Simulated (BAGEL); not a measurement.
**C3H4ClF (SMILES C/C=C(\F)Cl): PBE0/def2-SVP (density fitting with qzvpp-jkfit)**

What is the energy change on altering one bond length of C3H4ClF at PBE0/def2-SVP (density fitting with qzvpp-jkfit)? 

The calculation is run with BAGEL 1.2.2.

### Step 1. Starting point

C3H4ClF: 9 atoms, total charge 0, spin state singlet. As SMILES, `C/C=C(\F)Cl`. Geometry: relaxed at GFN2-xTB.

Bond lengths: C1–C2 1.497 Å, C2–C3 1.322 Å, C3–F4 1.342 Å, C3–Cl5 1.719 Å, C1–H6 1.085 Å, C1–H7 1.089 Å, C1–H8 1.089 Å, C2–H9 1.077 Å. Some angles: C1–C2–C3 123.0°, C2–C3–F4 122.1°, C2–C3–Cl5 125.6°, F4–C3–Cl5 112.3°, C1–C2–H9 118.9°, C3–C2–H9 118.1°, C2–C1–H6 110.4°, C2–C1–H7 110.6°, C2–C1–H8 110.5°, H6–C1–H7 109.0°.

### Step 2. A single-point energy at PBE0/def2-SVP (density fitting with qzvpp-jkfit)

Input file calc.json:

```json
{ "bagel": [

{
  "title": "molecule",
  "basis": "svp",
  "df_basis": "qzvpp-jkfit",
  "angstrom": "true",
  "geometry": [
    { "atom": "C", "xyz": [   -0.378600,   -1.137660,    0.096920 ] },
    { "atom": "C", "xyz": [   -0.214320,    0.320190,    0.393790 ] },
    { "atom": "C", "xyz": [    0.551400,    1.119930,   -0.328600 ] },
    { "atom": "F", "xyz": [    1.244240,    0.676980,   -1.389110 ] },
    { "atom": "Cl", "xyz": [    0.788830,    2.799320,   -0.050830 ] },
    { "atom": "H", "xyz": [   -1.026970,   -1.602160,    0.832240 ] },
    { "atom": "H", "xyz": [    0.586730,   -1.641030,    0.107100 ] },
    { "atom": "H", "xyz": [   -0.809360,   -1.279000,   -0.893070 ] },
    { "atom": "H", "xyz": [   -0.741940,    0.743440,    1.231570 ] }
  ]
},
{ "title": "ks", "xc_func": "pbe0" },
{ "title": "print", "file": "orbitals.molden", "orbitals": "true" }

]}
```

Command:

```console
$ BAGEL_NUM_THREADS=1 BAGEL calc.json > calc.out
```

The program printed:

```text
* using 1 threads per process

  ===============================================================
  ===============================================================

  *** Geometry ***

  { "atom" : "C", "xyz" : [     -0.715450,     -2.149866,      0.183152 ] },
  { "atom" : "C", "xyz" : [     -0.405006,      0.605071,      0.744155 ] },
  { "atom" : "C", "xyz" : [      1.041995,      2.116361,     -0.620964 ] },
  { "atom" : "F", "xyz" : [      2.351273,      1.279307,     -2.625037 ] },
  { "atom" : "Cl", "xyz" : [      1.490673,      5.289948,     -0.096055 ] },
  { "atom" : "H", "xyz" : [     -1.940692,     -3.027644,      1.572706 ] },
  { "atom" : "H", "xyz" : [      1.108759,     -3.101097,      0.202390 ] },
  { "atom" : "H", "xyz" : [     -1.529469,     -2.416960,     -1.687658 ] },
  { "atom" : "H", "xyz" : [     -1.402063,      1.404898,      2.327330 ] },

  Number of auxiliary basis functions:      502

  Since a DF basis is specified, we compute 2- and 3-index integrals:
    o Being stored without compression. Storage requirement is 0.035 GB

  Number of basis functions:       94
  Number of electrons      :       48

    * METHOD: MOLECULE                             0.23

  *** Kohn-Sham DFT ***

    * Removing 17227 points whose weight is below 1.00e-10
    * Grid points: 116927

  === Nuclear Repulsion ===
   213.4555838081

       - DIIS with orbital gradients will be used.

  === KS iteration (pbe0 / svp) ===
      0       -622.33827529          0.11171941           0.39
      1       -554.62815859          0.20133264           0.39
      2       -575.51066537          0.14198442           0.38
      3       -624.87457437          0.18891906           0.37
      4       -659.46339968          0.09685086           0.44
      5       -668.14073502          0.09930074           0.37
      6       -674.98921489          0.03847667           0.37
      7       -674.91102278          0.03496449           0.45
      8       -675.57563090          0.02761874           0.37
      9       -676.03672528          0.00302312           0.37
     10       -676.04075876          0.00247141           0.37
     11       -676.04464754          0.00060651           0.39
     12       -676.04485066          0.00010489           0.38
     13       -676.04485687          0.00002959           0.37
     14       -676.04485750          0.00000968           0.37
     15       -676.04485756          0.00000262           0.38
     16       -676.04485756          0.00000077           0.40
     17       -676.04485756          0.00000046           0.39
     18       -676.04485756          0.00000013           0.39
     19       -676.04485756          0.00000005           0.39
     20       -676.04485756          0.00000001           0.39
     21       -676.04485756          0.00000000           0.38
    * SCF iteration converged.

    * Permanent dipole moment:
           (    0.358103,     0.383062,    -0.331675) a.u.

    * METHOD: KS                                   9.10

    * METHOD: PRINT                                0.02

  ===============================================================
```

It took 9.6 s on 1 thread of Arm Neoverse V2, shared host; peak memory 0.51 GiB.

### Step 3. The distorted shape at the same level

Input file dft.json:

```json
{ "bagel": [

{
  "title": "molecule",
  "basis": "svp",
  "df_basis": "qzvpp-jkfit",
  "angstrom": true,
  "geometry": [
    { "atom": "C", "xyz": [       0.138317,      -0.968050,       1.284920 ] },
    { "atom": "C", "xyz": [       0.302597,       0.489800,       1.581790 ] },
    { "atom": "C", "xyz": [       1.068317,       1.289540,       0.859400 ] },
    { "atom": "F", "xyz": [       1.761157,       0.846590,      -0.201110 ] },
    { "atom": "Cl", "xyz": [       1.305747,       2.968930,       1.137170 ] },
    { "atom": "H", "xyz": [      -0.510053,      -1.432550,       2.020240 ] },
    { "atom": "H", "xyz": [       1.103647,      -1.471420,       1.295100 ] },
    { "atom": "H", "xyz": [      -0.809360,      -1.279000,      -0.893070 ] },
    { "atom": "H", "xyz": [      -0.225023,       0.913050,       2.419570 ] }
  ]
},

{ "title": "ks", "xc_func": "pbe0", "charge": 0 },

{ "title": "print", "file": "orbitals.molden", "orbitals": true }

]}
```

Command:

```console
$ BAGEL_NUM_THREADS=1 BAGEL dft.json > dft.out
```

The program printed:

```text
* using 1 threads per process

  ===============================================================
  ===============================================================

  *** Geometry ***

  { "atom" : "C", "xyz" : [      0.261381,     -1.829349,      2.428147 ] },
  { "atom" : "C", "xyz" : [      0.571825,      0.925588,      2.989150 ] },
  { "atom" : "C", "xyz" : [      2.018827,      2.436877,      1.624031 ] },
  { "atom" : "F", "xyz" : [      3.328104,      1.599823,     -0.380043 ] },
  { "atom" : "Cl", "xyz" : [      2.467504,      5.610465,      2.148940 ] },
  { "atom" : "H", "xyz" : [     -0.963860,     -2.707127,      3.817700 ] },
  { "atom" : "H", "xyz" : [      2.085591,     -2.780581,      2.447384 ] },
  { "atom" : "H", "xyz" : [     -1.529469,     -2.416960,     -1.687658 ] },
  { "atom" : "H", "xyz" : [     -0.425232,      1.725414,      4.572325 ] },

  Number of auxiliary basis functions:      502

  Since a DF basis is specified, we compute 2- and 3-index integrals:
    o Being stored without compression. Storage requirement is 0.035 GB

  Number of basis functions:       94
  Number of electrons      :       48

    * METHOD: MOLECULE                             0.23

  *** Kohn-Sham DFT ***

    * Removing 16083 points whose weight is below 1.00e-10
    * Grid points: 118071

  === Nuclear Repulsion ===
   210.2888518405

       - DIIS with orbital gradients will be used.

  === KS iteration (pbe0 / svp) ===
      0       -623.30614068          0.10815944           0.42
      1       -561.15884657          0.19271139           0.42
      2       -577.41393738          0.14152394           0.41
      3       -643.90866888          0.13247503           0.40
      4       -668.17289508          0.09644894           0.45
      5       -671.96108249          0.06003357           0.39
      6       -675.38306176          0.02369915           0.40
      7       -673.30749895          0.03720365           0.42
      8       -675.55396172          0.02079367           0.40
      9       -675.80842239          0.00755386           0.39
     10       -675.86022401          0.00411627           0.39
     11       -675.87283731          0.00112333           0.40
     12       -675.87343973          0.00064983           0.39
     13       -675.87372181          0.00017809           0.39
     14       -675.87373713          0.00014992           0.39
     15       -675.87375489          0.00000912           0.39
     16       -675.87375493          0.00000591           0.39
     17       -675.87375497          0.00000156           0.38
     18       -675.87375497          0.00000089           0.38
     19       -675.87375497          0.00000041           0.38
     20       -675.87375497          0.00000019           0.38
     21       -675.87375497          0.00000004           0.39
     22       -675.87375497          0.00000004           0.39
     23       -675.87375497          0.00000001           0.39
    * SCF iteration converged.

    * Permanent dipole moment:
           (   -0.060962,    -0.151459,    -0.867430) a.u.

    * METHOD: KS                                  10.15

    * METHOD: PRINT                                0.02

  ===============================================================
```

It took 11 s on 1 thread of Arm Neoverse V2, shared host; peak memory 0.52 GiB.

### Step 4. Summary of results

At PBE0/def2-SVP (density fitting with qzvpp-jkfit):

| quantity | value |
| --- | --- |
| first shape: total energy | -676.04486 Eh |
| first shape: dipole moment | 1.58 D |
| first shape: HOMO energy | -7.10 eV |
| first shape: LUMO energy | 0.32 eV |
| first shape: HOMO–LUMO gap | 7.41 eV |
| distorted shape: total energy | -675.87375 Eh |
| distorted shape: dipole moment | 2.24 D |
| distorted shape: HOMO energy | -6.64 eV |
| distorted shape: LUMO energy | -3.12 eV |
| distorted shape: HOMO–LUMO gap | 3.52 eV |
| energy change with the C1–H8 bond stretched from 1.089 to 2.396 Å | 4.656 eV |

One bond (distorted shape) is far stretched, which a spin-restricted single reference describes badly; a broken-symmetry solution may lie lower. With the C1–H8 bond stretched from 1.089 to 2.396 Å the energy rises by 4.66 eV (107 kcal/mol). The first shape isn't relaxed at this level, so the change isn't measured from a minimum. A restricted reference can't describe the breaking bond well at this length.
